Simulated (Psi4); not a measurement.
# UTPSSh/def2-TZVPPD run of O2F (SMILES [O]OF)

Aim: the energy change on altering one bond length of O2F at UTPSSh/def2-TZVPPD, from 2 runs. 

The results are computed with Psi4 1.11.

2 further runs of the same task are left out: 2 set aside as unsound or not needed.

### 1 The molecule

The species is O2F (3 atoms), meant as a doublet with charge 0. As SMILES, `[O]OF`. The coordinates come from a PBE0-D4/def2-TZVP relaxation.

Bond lengths: O1–O2 1.181 Å. A long bond or contact: O2–F3 1.573 Å.

### 2 A single-point energy at UTPSSh/def2-TZVPPD

Input file calc.inp:

```
memory 2200 mb

molecule {
  0 2
  O      0.933400    -0.295440     0.482240
  O      0.133270     0.497870     0.127930
  F     -1.066650    -0.202430    -0.610160
  symmetry c1
}

set globals {
  reference            uks
  puream               true
  e_convergence        1e-09
  d_convergence        1e-08
  scf_type             pk
  dft_radial_points    99
  dft_spherical_points 590
  maxiter              100
}

e = energy("tpssh/def2-TZVPPD")
```

The run is started by

```sh
$ psi4 -n 1 calc.inp calc.out
```

calc.out:

```text
[...]
  Running in c1 symmetry.
[...]
  Nuclear repulsion =   69.596692195353654
[...]
  Multiplicity = 2
[...]
  Nalpha       = 13
  Nbeta        = 12
[...]
    Number of basis functions: 120
[...]
   @UKS iter   1:  -250.10907714172095   -2.93790e-01   4.07006e-03 DIIS/ADIIS
[...]
   @UKS iter  16:  -250.18435472682160   -6.56541e-12   7.08854e-09 DIIS
[...]
   @S^2 Observed:                7.609441856E-01
[...]
    Orbital Energies [Eh]
    ---------------------
    Alpha Occupied:
       1A    -24.610681     2A    -19.318268     3A    -19.238530
       4A     -1.357588     5A     -1.132539     6A     -0.844078
       7A     -0.606011     8A     -0.600228     9A     -0.579054
      10A     -0.393484    11A     -0.379126    12A     -0.364645
      13A     -0.313783
    Alpha Virtual:
      14A     -0.160743    15A      0.037416    16A      0.044192
      17A      0.056694    18A      0.065791    19A      0.113455
      20A      0.116474    21A      0.118855    22A      0.140783
      23A      0.143210    24A      0.168996    25A      0.191712
[...]
  @UKS Final Energy:  -250.18435472682160
   => Energetics <=
    Nuclear Repulsion Energy =             69.5966921953536541
    One-Electron Energy =                -483.6646844000441092
    Two-Electron Energy =                 188.6916418974621479
    DFT Exchange-Correlation Energy =     -24.8080044195933098
    Empirical Dispersion Energy =           0.0000000000000000
    VV10 Nonlocal Energy =                  0.0000000000000000
    Total Energy =                       -250.1843547268215957
[...]
 Multipole Moments:
 ------------------------------------------------------------------------------------
     Multipole            Electronic (a.u.)      Nuclear  (a.u.)        Total (a.u.)
 ------------------------------------------------------------------------------------
 L = 1.  Multiply by 2.5417464519 to convert [e a0] to [Debye]
 Dipole X            :         -0.5014256            1.0974127            0.5959871
 Dipole Y            :          0.0474886            0.1816294            0.2291180
 Dipole Z            :          0.0000000           -0.0000000            0.0000000
 Magnitude           :                                                    0.6385105
[...]
```

It took 35 s on 1 thread of INTEL XEON PLATINUM 8581C at 2.30GHz (Emerald Rapids), shared host; peak memory 0.76 GiB.

### 3 The distorted shape: energy and forces at UTPSSh/def2-TZVPPD

Input file input.dat:

```
memory 2200 MB

molecule mol {
  0 2
  O      1.053414    -0.414432     0.535384
  O      0.133270     0.497870     0.127930
  F     -1.066650    -0.202430    -0.610160
  symmetry c1
  no_reorient
  no_com
}

set basis def2-TZVPPD
set reference uks
set puream true
set e_convergence 1e-09
set d_convergence 1e-08
set scf_type pk
set dft_radial_points 99
set dft_spherical_points 590
set maxiter 100

e_tot, wfn = gradient("tpssh", return_wfn=True)
oeprop(wfn, "LOWDIN_CHARGES", "QUADRUPOLE", "MAYER_INDICES", title="TPSSH")
print_variables()
```

The run is started by

```sh
$ psi4 -n 1 input.dat output.dat
```

output.dat (excerpt; [...] marks lines left out):

```text
[...]
  Running in c1 symmetry.
[...]
  Nuclear repulsion =   64.902218334386149
[...]
  Multiplicity = 2
[...]
  Nalpha       = 13
  Nbeta        = 12
[...]
    Number of basis functions: 120
[...]
   @UKS iter   1:  -250.07658701755528   -5.73485e-01   4.26525e-03 ADIIS/DIIS
[...]
   @UKS iter  17:  -250.16257905506052   -2.78533e-12   8.79586e-09 DIIS
[...]
   @S^2 Observed:                7.615453924E-01
[...]
  @UKS Final Energy:  -250.16257905506052
   => Energetics <=
    Nuclear Repulsion Energy =             64.9022183343861485
    One-Electron Energy =                -474.5779504830658198
    Two-Electron Energy =                 184.2024967708145198
    DFT Exchange-Correlation Energy =     -24.6893436771953425
    Empirical Dispersion Energy =           0.0000000000000000
    VV10 Nonlocal Energy =                  0.0000000000000000
    Total Energy =                       -250.1625790550605188
[...]
  -Total Gradient:
     Atom            X                  Y                   Z
    ------   -----------------  -----------------  -----------------
       1        0.080562310640    -0.076701976595     0.036021413327
       2       -0.064636787966     0.083555501235    -0.026492387110
       3       -0.015920993680    -0.006852988710    -0.009526470877
[...]
 Multipole Moments:
 ------------------------------------------------------------------------------------
     Multipole            Electronic (a.u.)      Nuclear  (a.u.)        Total (a.u.)
 ------------------------------------------------------------------------------------
 L = 1.  Multiply by 2.5417464519 to convert [e a0] to [Debye]
 Dipole X            :          0.5139367           -0.2010253            0.3129114
 Dipole Y            :          2.3450396           -2.1814356            0.1636041
 Dipole Z            :          0.5398597           -0.3494633            0.1903964
 Magnitude           :                                                    0.4011616
 L = 2.  Multiply by 1.3450342976 to convert [e a0^2] to [Debye ang]
 Quadrupole XX       :        -80.4193831           68.7759074          -11.6434756
 Quadrupole XY       :          3.5518048           -3.6369190           -0.0851142
[...]
```

Wall time 47 s (1 thread of INTEL XEON PLATINUM 8581C at 2.30GHz (Emerald Rapids), shared host); peak memory 0.76 GiB.

### 4 Results

Level: UTPSSh/def2-TZVPPD.

| quantity | value |
| --- | --- |
| first shape: total energy | -250.18435 Eh |
| first shape: dipole moment | 1.62 D |
| first shape: HOMO energy (highest over α and β) | -8.54 eV |
| first shape: LUMO energy (lowest over α and β) | -4.86 eV |
| first shape: ⟨S²⟩ | 0.761 |
| distorted shape: total energy | -250.16258 Eh |
| distorted shape: dipole moment | 1.02 D |
| distorted shape: HOMO energy (highest over α and β) | -9.37 eV |
| distorted shape: LUMO energy (lowest over α and β) | -5.75 eV |
| distorted shape: ⟨S²⟩ | 0.762 |
| distorted shape: largest force on an atom | 6.012 eV/Å |
| energy change with the O1–O2 bond stretched from 1.181 to 1.358 Å | 0.593 eV |

With the O1–O2 bond stretched from 1.181 to 1.358 Å the energy rises by 0.59 eV (13.7 kcal/mol). The first shape isn't relaxed at this level, so the change isn't measured from a minimum.
